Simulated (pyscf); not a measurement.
# Exchange of H and Cl: AlH₃ (SMILES [AlH3]) + HO–GeH₂–Cl (SMILES [OH][GeH2][Cl]) → H₂Al–Cl (SMILES [AlH2][Cl]) + HO–GeH₃ (SMILES [OH][GeH3])

Gas phase, singlet surface, charge 0. Bonds broken: Al1–H8, Ge3–Cl9. Bonds formed: Al1–Cl9, Ge3–H8. Structures and frequencies: ωB97X-D3(BJ)/def2-SVP in PySCF.

Transition state (Å):

```xyz
10

Al    -2.1486    -1.1408    -0.0931
O     -1.1375     0.1511     0.6382
Ge    -0.0710     0.5176    -0.8001
H     -3.5481    -0.6876    -0.6593
H     -1.6965    -2.6223     0.1989
H     -0.3975     1.7966    -1.5489
H      1.3431    -0.0274    -0.7196
H     -0.8947    -0.6350    -1.6151
Cl     0.4777     2.0793     1.4338
H     -0.6092     0.9941     1.3363
```

One imaginary mode, 778i cm⁻¹; descent along it reached the two sides named, in the forms told below.

```tsv
bond	change	reactant side (Å)	saddle	product side
Al1–H8	breaks	1.652	2.036	3.4
Ge3–Cl9	breaks	2.189	2.8	4.4
Al1–Cl9	forms	4.8	4.4	2.221
Ge3–H8	forms	2.177	1.634	1.537
```

The saddle is the hydride's move from Al to Ge, with O bridging the two. Cl is then still 4.4 Å from Al, beside the hydroxyl H, and binds to Al only after the saddle.

Electronic energies relative to the separated reactants (eV):

| level | barrier | reaction energy | reverse barrier |
|---|---|---|---|
| ωB97X-D3(BJ)/def2-TZVP | -0.40 | -0.85 | 0.45 |
| PBE/def2-TZVP | -0.45 | -0.86 | 0.41 |
| r²SCAN/def2-TZVP | -0.51 | -0.90 | 0.39 |
| B3LYP-D3(BJ)/def2-TZVP | -0.34 | -0.86 | 0.51 |
| PBE0-D3(BJ)/def2-TZVP | -0.43 | -0.86 | 0.42 |
| M06-2X/def2-TZVP | -0.36 | -0.84 | 0.47 |
| ωB97M-D3(BJ)/def2-TZVP | -0.30 | -0.88 | 0.58 |
| HF/def2-TZVP | 0.45 | -0.86 | 1.31 |

With ωB97M-D3(BJ)/def2-TZVP energies and thermal terms (ideal gas, 1 atm, RRHO with modes under 100 cm⁻¹ raised to 100, one conformer, R ln 2 for rigid chiral ones), in eV:

```csv
T (K),ΔH‡,ΔG‡,ΔH,ΔG
298,-0.36,0.15,-0.84,-0.87
600,-0.35,0.66,-0.85,-0.89
900,-0.32,1.16,-0.86,-0.90
1200,-0.29,1.65,-0.86,-0.91
```

On the reactant side the descent ends in an adduct with a Al–O, Al–Ge contact, 1.23 eV under the separated species and 0.83 eV under the saddle at ωB97X-D3(BJ)/def2-TZVP. On the product side the descent ends in an adduct with a Al–O contact (not fully relaxed), 1.08 eV under the separated species and 1.52 eV under the saddle at ωB97X-D3(BJ)/def2-TZVP. At ωB97X-D3(BJ), PBE, r²SCAN, B3LYP-D3(BJ), PBE0-D3(BJ), M06-2X, ωB97M-D3(BJ) the saddle lies under the separated reactants, which points to a path from their complex (located at ωB97X-D3(BJ) alone). This is the saddle that the search found; another between the same sides may lie lower. Elements up to Kr have no core potential and no relativistic terms here.
